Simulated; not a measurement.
# C₄H₈: geometry at several levels, part 2 of 4

Wanted for C₄H₈: geometry at several levels.

Gaussian bases. The steps go on from the part before.

## 4. Relaxation, HF/6-31G*

input.yaml reads:

```yaml
crystal:
  periodic: [false, false, false]
  atoms:
    - { symbol: C, position_ang: [-1.06100473, 0.2717045, 1.65588048] }
    - { symbol: C, position_ang: [-0.3396436, 1.37570787, 1.41367534] }
    - { symbol: C, position_ang: [0.4922263, -0.39414296, -2.00492763] }
    - { symbol: C, position_ang: [0.9092309, -1.25494049, -1.0641969] }
    - { symbol: H, position_ang: [-1.63831775, 0.14724264, 2.58707728] }
    - { symbol: H, position_ang: [-1.10051898, -0.55355333, 0.9257885] }
    - { symbol: H, position_ang: [0.23068919, 1.49040573, 0.47692389] }
    - { symbol: H, position_ang: [-0.28973601, 2.20877649, 2.13445193] }
    - { symbol: H, position_ang: [0.93459529, 0.61075469, -2.1085187] }
    - { symbol: H, position_ang: [-0.30714476, -0.65620461, -2.71766642] }
    - { symbol: H, position_ang: [0.46547121, -2.25891079, -0.95965055] }
    - { symbol: H, position_ang: [1.70426295, -0.99054973, -0.34778721] }
basis:
  gaussian: { orbitals: "6-31G*" }
hamiltonian:
  xc: hf
relax:
  f_tol: 0.002
  max_steps: 150
```

Started as:

```console
> dft run input.yaml --threads 4 --pin off --max-ram 10240MiB --backend cpu --events-out ev --progress --plain --runs-dir out
```

Standard output:

```text
Warning: RAYON_NUM_THREADS=4 ignored (pool sized by the plan → 4); use --threads N
The last accepted step is kept in <dir> (removed where the run ends without a failure and the disk answers)
Engine: dft, x86_64-unknown-linux-gnu
Functional definition: HF
  exchange = exact_x
  correlation = 0
934 factors; integrals over basis functions are off by at most 3.4e-4 eV
mean field evaluation 1: about -4244.5019 eV, gradient 2.7e1 eV
mean field evaluation 2: about -4244.5005 eV, gradient 2.7e1 eV
mean field evaluation 4: about -4246.5284 eV, gradient 2.3e0 eV
mean field evaluation 8: about -4246.5445 eV, gradient 6.7e-5 eV
mean field -4246.54449873 eV, -156.0576319172 hartree, gradient 8.5e-5 eV, S^2 0.000000; 0 other end points of the search recorded, 0 dependent functions left out
the calculation of the forces begins
reference -4246.54449873 eV, -156.0576319172 hartree; 16, 16 occupied and 60, 60 virtual orbitals, 934 factors
relax step   1: F+E_penalty+E_count = -4246.54449873 eV  Δ(F+E_penalty+E_count) = +0.000e0 eV  max|allowed force component| = 9.143e-1 eV/Å  Δτ_max = 0.0000 Å  (25 SCF iters, accepted)
these checks for a lower state are left out or cut short: starts, cluster_reference, orbital_swaps, neighbouring_geometries, increment
934 factors; integrals over basis functions are off by at most 3.2e-4 eV
mean field -4246.71209594 eV, -156.0637910010 hartree, gradient 2.3e-5 eV, S^2 0.000000; 0 other end points of the search recorded, 0 dependent functions left out
the calculation of the forces begins
reference -4246.71209594 eV, -156.0637910010 hartree; 16, 16 occupied and 60, 60 virtual orbitals, 934 factors
relax step   2: F+E_penalty+E_count = -4246.71209594 eV  Δ(F+E_penalty+E_count) = -1.676e-1 eV  max|allowed force component| = 2.199e-1 eV/Å  Δτ_max = 0.1942 Å  (22 SCF iters, accepted)
these checks for a lower state are left out or cut short: starts, cluster_reference, orbital_swaps, neighbouring_geometries, increment
934 factors; integrals over basis functions are off by at most 3.1e-4 eV
mean field evaluation 16: about -4246.6977 eV, gradient 3.2e-2 eV
mean field -4246.69485909 eV, -156.0631575583 hartree, gradient 2.8e-5 eV, S^2 0.000000; 0 other end points of the search recorded, 0 dependent functions left out
the calculation of the forces begins
reference -4246.69485909 eV, -156.0631575583 hartree; 16, 16 occupied and 60, 60 virtual orbitals, 934 factors
relax step   3: F+E_penalty+E_count = -4246.69485909 eV  Δ(F+E_penalty+E_count) = +1.724e-2 eV  max|allowed force component| = 5.198e-1 eV/Å  Δτ_max = 0.0964 Å  (21 SCF iters, rejected (line search))
[... from here on, the SCF cycles and remarks between the steps are left out ...]
relax step   4: F+E_penalty+E_count = -4246.71918368 eV  Δ(F+E_penalty+E_count) = -7.088e-3 eV  max|allowed force component| = 3.635e-2 eV/Å  Δτ_max = 0.0482 Å  (22 SCF iters, accepted)
relax step   5: F+E_penalty+E_count = -4246.72113721 eV  Δ(F+E_penalty+E_count) = -1.954e-3 eV  max|allowed force component| = 3.755e-2 eV/Å  Δτ_max = 0.0574 Å  (22 SCF iters, accepted)
relax step   6: F+E_penalty+E_count = -4246.72140146 eV  Δ(F+E_penalty+E_count) = -2.642e-4 eV  max|allowed force component| = 6.681e-3 eV/Å  Δτ_max = 0.0258 Å  (22 SCF iters, accepted)
relax step   7: F+E_penalty+E_count = -4246.72171104 eV  Δ(F+E_penalty+E_count) = -3.096e-4 eV  max|allowed force component| = 2.058e-2 eV/Å  Δτ_max = 0.0616 Å  (21 SCF iters, accepted)
relax step   8: F+E_penalty+E_count = -4246.72189237 eV  Δ(F+E_penalty+E_count) = -1.813e-4 eV  max|allowed force component| = 3.306e-2 eV/Å  Δτ_max = 0.0690 Å  (21 SCF iters, accepted)
relax step   9: F+E_penalty+E_count = -4246.72202848 eV  Δ(F+E_penalty+E_count) = -1.361e-4 eV  max|allowed force component| = 3.296e-2 eV/Å  Δτ_max = 0.0314 Å  (21 SCF iters, accepted)
relax step  10: F+E_penalty+E_count = -4246.72157919 eV  Δ(F+E_penalty+E_count) = +4.493e-4 eV  max|allowed force component| = 1.020e-1 eV/Å  Δτ_max = 0.0916 Å  (28 SCF iters, rejected (line search))
relax step  11: F+E_penalty+E_count = -4246.72232362 eV  Δ(F+E_penalty+E_count) = -2.951e-4 eV  max|allowed force component| = 2.493e-2 eV/Å  Δτ_max = 0.0451 Å  (21 SCF iters, accepted)
relax step  12: F+E_penalty+E_count = -4246.72224719 eV  Δ(F+E_penalty+E_count) = +7.643e-5 eV  max|allowed force component| = 7.455e-2 eV/Å  Δτ_max = 0.0978 Å  (28 SCF iters, rejected (line search))
relax step  13: F+E_penalty+E_count = -4246.72257773 eV  Δ(F+E_penalty+E_count) = -2.541e-4 eV  max|allowed force component| = 1.879e-2 eV/Å  Δτ_max = 0.0477 Å  (21 SCF iters, accepted)
relax step  14: F+E_penalty+E_count = -4246.72263034 eV  Δ(F+E_penalty+E_count) = -5.261e-5 eV  max|allowed force component| = 4.593e-2 eV/Å  Δτ_max = 0.0492 Å  (21 SCF iters, accepted)
relax step  15: F+E_penalty+E_count = -4246.72277377 eV  Δ(F+E_penalty+E_count) = -1.434e-4 eV  max|allowed force component| = 4.499e-2 eV/Å  Δτ_max = 0.0189 Å  (22 SCF iters, accepted)
relax step  16: F+E_penalty+E_count = -4246.72289267 eV  Δ(F+E_penalty+E_count) = -1.189e-4 eV  max|allowed force component| = 2.919e-2 eV/Å  Δτ_max = 0.0078 Å  (22 SCF iters, accepted)
relax step  17: F+E_penalty+E_count = -4246.72302563 eV  Δ(F+E_penalty+E_count) = -1.330e-4 eV  max|allowed force component| = 1.645e-2 eV/Å  Δτ_max = 0.0253 Å  (22 SCF iters, accepted)
relax step  18: F+E_penalty+E_count = -4246.72317196 eV  Δ(F+E_penalty+E_count) = -1.463e-4 eV  max|allowed force component| = 3.769e-2 eV/Å  Δτ_max = 0.0701 Å  (22 SCF iters, accepted)
relax step  19: F+E_penalty+E_count = -4246.72327694 eV  Δ(F+E_penalty+E_count) = -1.050e-4 eV  max|allowed force component| = 1.765e-2 eV/Å  Δτ_max = 0.0081 Å  (22 SCF iters, accepted)
relax step  20: F+E_penalty+E_count = -4246.72344985 eV  Δ(F+E_penalty+E_count) = -1.729e-4 eV  max|allowed force component| = 1.585e-2 eV/Å  Δτ_max = 0.0503 Å  (21 SCF iters, accepted)
relax step  21: F+E_penalty+E_count = -4246.72332034 eV  Δ(F+E_penalty+E_count) = +1.295e-4 eV  max|allowed force component| = 7.782e-2 eV/Å  Δτ_max = 0.1110 Å  (28 SCF iters, rejected (line search))
relax step  22: F+E_penalty+E_count = -4246.72369000 eV  Δ(F+E_penalty+E_count) = -2.401e-4 eV  max|allowed force component| = 1.850e-2 eV/Å  Δτ_max = 0.0540 Å  (21 SCF iters, accepted)
relax step  23: F+E_penalty+E_count = -4246.72373760 eV  Δ(F+E_penalty+E_count) = -4.760e-5 eV  max|allowed force component| = 6.469e-2 eV/Å  Δτ_max = 0.0976 Å  (22 SCF iters, accepted)
relax step  24: F+E_penalty+E_count = -4246.72385531 eV  Δ(F+E_penalty+E_count) = -1.177e-4 eV  max|allowed force component| = 6.177e-2 eV/Å  Δτ_max = 0.0271 Å  (22 SCF iters, accepted)
relax step  25: F+E_penalty+E_count = -4246.72426010 eV  Δ(F+E_penalty+E_count) = -4.048e-4 eV  max|allowed force component| = 3.099e-2 eV/Å  Δτ_max = 0.0080 Å  (22 SCF iters, accepted)
relax step  26: F+E_penalty+E_count = -4246.72424007 eV  Δ(F+E_penalty+E_count) = +2.003e-5 eV  max|allowed force component| = 3.814e-2 eV/Å  Δτ_max = 0.0144 Å  (22 SCF iters, rejected (line search))
relax step  27: F+E_penalty+E_count = -4246.72437281 eV  Δ(F+E_penalty+E_count) = -1.127e-4 eV  max|allowed force component| = 9.033e-3 eV/Å  Δτ_max = 0.0070 Å  (22 SCF iters, accepted)
relax step  28: F+E_penalty+E_count = -4246.72463120 eV  Δ(F+E_penalty+E_count) = -2.584e-4 eV  max|allowed force component| = 2.032e-2 eV/Å  Δτ_max = 0.0473 Å  (21 SCF iters, accepted)
relax step  29: F+E_penalty+E_count = -4246.72382835 eV  Δ(F+E_penalty+E_count) = +8.028e-4 eV  max|allowed force component| = 1.587e-1 eV/Å  Δτ_max = 0.1497 Å  (28 SCF iters, rejected (line search))
relax step  30: F+E_penalty+E_count = -4246.72505733 eV  Δ(F+E_penalty+E_count) = -4.261e-4 eV  max|allowed force component| = 3.213e-2 eV/Å  Δτ_max = 0.0725 Å  (21 SCF iters, accepted)
relax step  31: F+E_penalty+E_count = -4246.72526777 eV  Δ(F+E_penalty+E_count) = -2.104e-4 eV  max|allowed force component| = 6.563e-2 eV/Å  Δτ_max = 0.0727 Å  (21 SCF iters, accepted)
relax step  32: F+E_penalty+E_count = -4246.72554147 eV  Δ(F+E_penalty+E_count) = -2.737e-4 eV  max|allowed force component| = 4.965e-2 eV/Å  Δτ_max = 0.0150 Å  (22 SCF iters, accepted)
relax step  33: F+E_penalty+E_count = -4246.72599228 eV  Δ(F+E_penalty+E_count) = -4.508e-4 eV  max|allowed force component| = 3.330e-2 eV/Å  Δτ_max = 0.0736 Å  (21 SCF iters, accepted)
relax step  34: F+E_penalty+E_count = -4246.72494967 eV  Δ(F+E_penalty+E_count) = +1.043e-3 eV  max|allowed force component| = 1.462e-1 eV/Å  Δτ_max = 0.1879 Å  (28 SCF iters, rejected (line search))
relax step  35: F+E_penalty+E_count = -4246.72653687 eV  Δ(F+E_penalty+E_count) = -5.446e-4 eV  max|allowed force component| = 1.948e-2 eV/Å  Δτ_max = 0.0931 Å  (21 SCF iters, accepted)
relax step  36: F+E_penalty+E_count = -4246.72615070 eV  Δ(F+E_penalty+E_count) = +3.862e-4 eV  max|allowed force component| = 8.941e-2 eV/Å  Δτ_max = 0.0983 Å  (21 SCF iters, rejected (line search))
relax step  37: F+E_penalty+E_count = -4246.72684028 eV  Δ(F+E_penalty+E_count) = -3.034e-4 eV  max|allowed force component| = 1.390e-2 eV/Å  Δτ_max = 0.0489 Å  (22 SCF iters, accepted)
relax step  38: F+E_penalty+E_count = -4246.72702383 eV  Δ(F+E_penalty+E_count) = -1.835e-4 eV  max|allowed force component| = 2.699e-2 eV/Å  Δτ_max = 0.0491 Å  (21 SCF iters, accepted)
relax step  39: F+E_penalty+E_count = -4246.72698402 eV  Δ(F+E_penalty+E_count) = +3.981e-5 eV  max|allowed force component| = 6.460e-2 eV/Å  Δτ_max = 0.0732 Å  (21 SCF iters, rejected (line search))
relax step  40: F+E_penalty+E_count = -4246.72724379 eV  Δ(F+E_penalty+E_count) = -2.200e-4 eV  max|allowed force component| = 1.799e-2 eV/Å  Δτ_max = 0.0365 Å  (21 SCF iters, accepted)
relax step  41: F+E_penalty+E_count = -4246.72737698 eV  Δ(F+E_penalty+E_count) = -1.332e-4 eV  max|allowed force component| = 2.294e-2 eV/Å  Δτ_max = 0.0368 Å  (21 SCF iters, accepted)
relax step  42: F+E_penalty+E_count = -4246.72744079 eV  Δ(F+E_penalty+E_count) = -6.380e-5 eV  max|allowed force component| = 3.412e-2 eV/Å  Δτ_max = 0.0312 Å  (21 SCF iters, accepted)
relax step  43: F+E_penalty+E_count = -4246.72755721 eV  Δ(F+E_penalty+E_count) = -1.164e-4 eV  max|allowed force component| = 3.420e-2 eV/Å  Δτ_max = 0.0229 Å  (22 SCF iters, accepted)
relax step  44: F+E_penalty+E_count = -4246.72774495 eV  Δ(F+E_penalty+E_count) = -1.877e-4 eV  max|allowed force component| = 2.846e-2 eV/Å  Δτ_max = 0.0256 Å  (21 SCF iters, accepted)
relax step  45: F+E_penalty+E_count = -4246.72788362 eV  Δ(F+E_penalty+E_count) = -1.387e-4 eV  max|allowed force component| = 4.040e-2 eV/Å  Δτ_max = 0.0533 Å  (21 SCF iters, accepted)
relax step  46: F+E_penalty+E_count = -4246.72793971 eV  Δ(F+E_penalty+E_count) = -5.609e-5 eV  max|allowed force component| = 3.938e-2 eV/Å  Δτ_max = 0.0206 Å  (22 SCF iters, accepted)
relax step  47: F+E_penalty+E_count = -4246.72801958 eV  Δ(F+E_penalty+E_count) = -7.986e-5 eV  max|allowed force component| = 2.040e-2 eV/Å  Δτ_max = 0.0039 Å  (22 SCF iters, accepted)
relax step  48: F+E_penalty+E_count = -4246.72808302 eV  Δ(F+E_penalty+E_count) = -6.344e-5 eV  max|allowed force component| = 8.208e-3 eV/Å  Δτ_max = 0.0153 Å  (22 SCF iters, accepted)
relax step  49: F+E_penalty+E_count = -4246.72813595 eV  Δ(F+E_penalty+E_count) = -5.293e-5 eV  max|allowed force component| = 9.807e-3 eV/Å  Δτ_max = 0.0278 Å  (21 SCF iters, accepted)
relax step  50: F+E_penalty+E_count = -4246.72814284 eV  Δ(F+E_penalty+E_count) = -6.888e-6 eV  max|allowed force component| = 2.292e-2 eV/Å  Δτ_max = 0.0432 Å  (21 SCF iters, accepted)
relax step  51: F+E_penalty+E_count = -4246.72818171 eV  Δ(F+E_penalty+E_count) = -3.888e-5 eV  max|allowed force component| = 1.630e-2 eV/Å  Δτ_max = 0.0100 Å  (21 SCF iters, accepted)
relax step  52: F+E_penalty+E_count = -4246.72819581 eV  Δ(F+E_penalty+E_count) = -1.410e-5 eV  max|allowed force component| = 1.204e-2 eV/Å  Δτ_max = 0.0046 Å  (22 SCF iters, accepted)
relax step  53: F+E_penalty+E_count = -4246.72821451 eV  Δ(F+E_penalty+E_count) = -1.869e-5 eV  max|allowed force component| = 3.958e-3 eV/Å  Δτ_max = 0.0159 Å  (22 SCF iters, accepted)
relax step  54: F+E_penalty+E_count = -4246.72821701 eV  Δ(F+E_penalty+E_count) = -2.503e-6 eV  max|allowed force component| = 1.492e-2 eV/Å  Δτ_max = 0.0299 Å  (21 SCF iters, accepted)
relax step  55: F+E_penalty+E_count = -4246.72821571 eV  Δ(F+E_penalty+E_count) = +1.298e-6 eV  max|allowed force component| = 1.361e-2 eV/Å  Δτ_max = 0.0126 Å  (21 SCF iters, rejected (line search))
relax step  56: F+E_penalty+E_count = -4246.72822576 eV  Δ(F+E_penalty+E_count) = -8.750e-6 eV  max|allowed force component| = 2.962e-3 eV/Å  Δτ_max = 0.0037 Å  (22 SCF iters, accepted)
these checks for a lower state are left out or cut short: starts, cluster_reference, orbital_swaps, neighbouring_geometries, increment
934 factors; integrals over basis functions are off by at most 3.1e-4 eV
mean field -4246.72822738 eV, -156.0643838205 hartree, gradient 2.3e-5 eV, S^2 0.000000; 0 other end points of the search recorded, 0 dependent functions left out
the calculation of the forces begins
reference -4246.72822738 eV, -156.0643838205 hartree; 16, 16 occupied and 60, 60 virtual orbitals, 934 factors
relax step  57: F+E_penalty+E_count = -4246.72822738 eV  Δ(F+E_penalty+E_count) = -1.622e-6 eV  max|allowed force component| = 1.864e-3 eV/Å  Δτ_max = 0.0053 Å  (22 SCF iters, accepted)
934 factors; integrals over basis functions are off by at most 3.1e-4 eV
mean field -4246.72822738 eV, -156.0643838205 hartree, gradient 2.3e-5 eV, S^2 0.000000; 1 other end points of the search recorded, 0 dependent functions left out
the calculation of the forces begins
reference -4246.72822738 eV, -156.0643838205 hartree; 16, 16 occupied and 60, 60 virtual orbitals, 934 factors
Total energy: -4246.72822738 eV, -156.0643838205 hartree
Atom 0 at    -1.008716     0.672130     1.651624 Å, force     0.000427    -0.000838     0.000206 eV/Å
Atom 1 at    -0.540109     1.790275     2.166452 Å, force     0.000535     0.000050     0.000722 eV/Å
Atom 2 at     0.437497    -0.818902    -2.298135 Å, force    -0.000153     0.001427    -0.001345 eV/Å
Atom 3 at     1.110728    -1.644235    -1.522020 Å, force     0.000835    -0.001864     0.000402 eV/Å
Atom 4 at    -1.856351     0.165768     2.080034 Å, force    -0.000041     0.000445    -0.000324 eV/Å
Atom 5 at    -0.566839     0.216349     0.783154 Å, force    -0.000327     0.000346    -0.000016 eV/Å
Atom 6 at     0.307292     2.298799     1.740581 Å, force    -0.000480    -0.000011    -0.000151 eV/Å
Atom 7 at    -0.982788     2.245320     3.035376 Å, force    -0.000110     0.000016    -0.000429 eV/Å
Atom 8 at     0.832438     0.140390    -2.583540 Å, force    -0.000042    -0.000617     0.000534 eV/Å
Atom 9 at    -0.535368    -1.069215    -2.683541 Å, force     0.000203    -0.000353     0.000648 eV/Å
Atom 10 at     0.717285    -2.605027    -1.239552 Å, force    -0.000346     0.000715    -0.000125 eV/Å
Atom 11 at     2.085040    -1.395362    -1.139382 Å, force    -0.000502     0.000685    -0.000123 eV/Å
Dipole moment:     0.013799    -0.024065    -0.035909 e Å
```

Run time: 73 s. Hardware: 4 threads of Intel Xeon at 2.50GHz (Skylake/Cascade Lake), shared host; peak memory 0.17 GiB.

Step by step:

```
step  energy from step 1 (eV)  largest force component (eV/Å)
   1                   0.0000                          0.9143
   2                  -0.1676                          0.2199
   3                  -0.1504                          0.5198
   4                  -0.1747                          0.0363
   5                  -0.1766                          0.0376
   6                  -0.1769                          0.0067
   7                  -0.1772                          0.0206
   8                  -0.1774                          0.0331
   9                  -0.1775                          0.0330
  10                  -0.1771                          0.1020
  11                  -0.1778                          0.0249
  12                  -0.1777                          0.0746
  13                  -0.1781                          0.0188
  14                  -0.1781                          0.0459
  15                  -0.1783                          0.0450
  16                  -0.1784                          0.0292
  17                  -0.1785                          0.0164
  18                  -0.1787                          0.0377
  19                  -0.1788                          0.0176
  20                  -0.1790                          0.0159
  21                  -0.1788                          0.0778
  22                  -0.1792                          0.0185
  23                  -0.1792                          0.0647
  24                  -0.1794                          0.0618
  25                  -0.1798                          0.0310
  26                  -0.1797                          0.0381
  27                  -0.1799                          0.0090
  28                  -0.1801                          0.0203
  29                  -0.1793                          0.1587
  30                  -0.1806                          0.0321
  31                  -0.1808                          0.0656
  32                  -0.1810                          0.0496
  33                  -0.1815                          0.0333
  34                  -0.1805                          0.1462
  35                  -0.1820                          0.0195
  36                  -0.1817                          0.0894
  37                  -0.1823                          0.0139
  38                  -0.1825                          0.0270
  39                  -0.1825                          0.0646
  40                  -0.1827                          0.0180
  41                  -0.1829                          0.0229
  42                  -0.1829                          0.0341
  43                  -0.1831                          0.0342
  44                  -0.1832                          0.0285
  45                  -0.1834                          0.0404
  46                  -0.1834                          0.0394
  47                  -0.1835                          0.0204
  48                  -0.1836                          0.0082
  49                  -0.1836                          0.0098
  50                  -0.1836                          0.0229
  51                  -0.1837                          0.0163
  52                  -0.1837                          0.0120
  53                  -0.1837                          0.0040
  54                  -0.1837                          0.0149
  55                  -0.1837                          0.0136
  56                  -0.1837                          0.0030
  57                  -0.1837                          0.0019
```

Step 1 is the start. Steps 3, 10, 12, 21, 26, 29, 34, 36 and more were tried and not accepted.

Before: Bond lengths: C1–C2 1.341 Å, C3–C4 1.342 Å, C1–H5 1.103 Å, C1–H6 1.103 Å, C2–H7 1.103 Å, C2–H8 1.103 Å, C3–H9 1.103 Å, C3–H10 1.103 Å, C4–H11 1.103 Å, C4–H12 1.102 Å. Angles: C1–C2–H7 121.2°, C1–C2–H8 121.9°, H7–C2–H8 117.0°, C2–C1–H5 121.8°, C2–C1–H6 121.1°, H5–C1–H6 117.1°, C3–C4–H11 121.7°, C3–C4–H12 121.7°, H11–C4–H12 116.6°, C4–C3–H9 121.7°, C4–C3–H10 121.7°, H9–C3–H10 116.5°.

After: Bond lengths: C1–C2 1.317 Å, C3–C4 1.318 Å, C1–H5 1.076 Å, C1–H6 1.076 Å, C2–H7 1.076 Å, C2–H8 1.076 Å, C3–H9 1.076 Å, C3–H10 1.076 Å, C4–H11 1.076 Å, C4–H12 1.076 Å. Angles: C1–C2–H7 121.8°, C1–C2–H8 121.9°, H7–C2–H8 116.3°, C2–C1–H5 121.6°, C2–C1–H6 121.9°, H5–C1–H6 116.5°, C3–C4–H11 121.8°, C3–C4–H12 121.8°, H11–C4–H12 116.4°, C4–C3–H9 121.8°, C4–C3–H10 121.8°, H9–C3–H10 116.4°.

(Part 2 of 4 ends here.)
